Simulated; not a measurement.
Program: an electronic-structure code.

input.yaml

```yaml
crystal:
  periodic: [false, false, false]
  atoms:
    - { symbol: F, position_ang: [1.42369, -0.506762, 1.157887] }
    - { symbol: C, position_ang: [0.289268, -1.038273, 0.578074] }
    - { symbol: F, position_ang: [0.052089, -2.236736, 1.161598] }
    - { symbol: "N", position_ang: [-0.413907, -0.53107, -0.312913] }
    - { symbol: P, position_ang: [-0.06916, 0.981442, -1.227996] }
    - { symbol: H, position_ang: [0.248105, 1.871416, -0.095187] }
    - { symbol: H, position_ang: [-1.468884, 1.391983, -1.307164] }
basis:
  gaussian: { orbitals: "6-31G" }
hamiltonian:
  xc: lda
neb:
  order_check: false
  images: 5
  f_tol: 0.05
  max_iterations: 8
  final_atoms:
    - { symbol: F, position: [0.05147664, -2.23306909, 1.16724438] }
    - { symbol: C, position: [0.28853607, -1.03749981, 0.57792226] }
    - { symbol: F, position: [1.42541732, -0.50519725, 1.15240218] }
    - { symbol: "N", position: [-0.41647964, -0.53249142, -0.31265417] }
    - { symbol: P, position: [-0.07042831, 0.97916622, -1.22923986] }
    - { symbol: H, position: [0.25194912, 1.8681099, -0.09686424] }
    - { symbol: H, position: [-1.4692702, 1.39298146, -1.30451154] }
  initial_path: idpp
```

Run as:

```bash
$ dft run input.yaml --threads 1 --pin off --max-ram 2048MiB --backend cpu --events-out ev --progress --plain --runs-dir out
```

Task: Does this input run?

Result: The program refused the input.

```
Error: 7 input errors — fix all and re-run
  1. invalid value for `neb.final_atoms`: atom 0 takes position alone, and under basis.gaussian position_ang alone
  2. invalid value for `neb.final_atoms`: atom 1 takes position alone, and under basis.gaussian position_ang alone
  3. invalid value for `neb.final_atoms`: atom 2 takes position alone, and under basis.gaussian position_ang alone
  4. invalid value for `neb.final_atoms`: atom 3 takes position alone, and under basis.gaussian position_ang alone
  5. invalid value for `neb.final_atoms`: atom 4 takes position alone, and under basis.gaussian position_ang alone
  6. invalid value for `neb.final_atoms`: atom 5 takes position alone, and under basis.gaussian position_ang alone
  7. invalid value for `neb.final_atoms`: atom 6 takes position alone, and under basis.gaussian position_ang alone
```

Cost: the LDA/6-31G path search behind this (7 atoms in its input) lasted 0.07 s of wall time on one thread of Intel Xeon Platinum 8488C (Sapphire Rapids), with a peak memory of 0.05 GiB. The host was shared with other jobs. The program was a development build.
